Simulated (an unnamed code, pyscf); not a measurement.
H₂O + HO–AlH₂ → HO–AlH₂ + H₂O, a four-centre exchange on the singlet surface: H–O, Al–O broken, Al–O, H–O formed. Structures and frequencies: ωB97X-D3(BJ)/def2-SVP in PySCF. Wave-function energies: unnamed code, frozen core, RHF or UHF references. In kJ/mol, from the separated reactants.

Cost: rough CPU time of the saddle's run relative to CCSD(T)/cc-pV(D+d)Z, from one job on a shared machine, with the HF step and its search for lower states.

```tsv
level	barrier	reaction energy	cost
B3LYP-D3(BJ)/def2-TZVP	-51.80	0.00	–
PBE/def2-TZVP	-60.83	0.00	–
CCSD(T)/cc-pV(D+d)Z	-62.36	0.00	1
CCSDT(Q)/cc-pV(D+d)Z	-62.64	0.00	100
CCSD(T)/cc-pV(T+d)Z	-50.44	0.00	7
CCSD(T)/cc-pV(Q+d)Z	-47.46	0.00	–
```

In cc-pV(D+d)Z, going from CCSD(T) to CCSDT(Q) shifts the barrier by -0.29 and the reaction energy by 0.00 kJ/mol. With HF in the quadruple-zeta basis and the correlation energy extrapolated as X⁻³ from X = 3, 4, CCSD(T) gives -47.39 and 0.00; adding the double-zeta shift gives ΔE‡ = -47.68 and ΔE = 0.00 kJ/mol, without core correlation, relativity or geometry relaxation at these levels. On the reactant side the descent ends in an adduct with a Al–O contact, 93.39 kJ/mol under the separated species and 37.24 kJ/mol under the saddle at ωB97X-D3(BJ)/def2-TZVP. On the product side the descent ends in an adduct with a Al–O contact, 93.38 kJ/mol under the separated species and 37.24 kJ/mol under the saddle at ωB97X-D3(BJ)/def2-TZVP. At every level shown the saddle lies under the separated reactants, which points to a path from their complex (located at ωB97X-D3(BJ) alone). The products are the same molecules as the reactants, so the reaction energy is zero by identity and the saddle lies equally far under both sides. What is counted as formed (Al–O) is already present as a longer contact in the reactant adduct; forming that adduct is a step of its own. What is counted as broken (Al–O) persists as a longer contact in the product adduct; parting that adduct is a step of its own. At ωB97X-D3(BJ) the barrier from the zero used here is -56.15 kJ/mol. One saddle was located; it need not be the lowest between these sides.
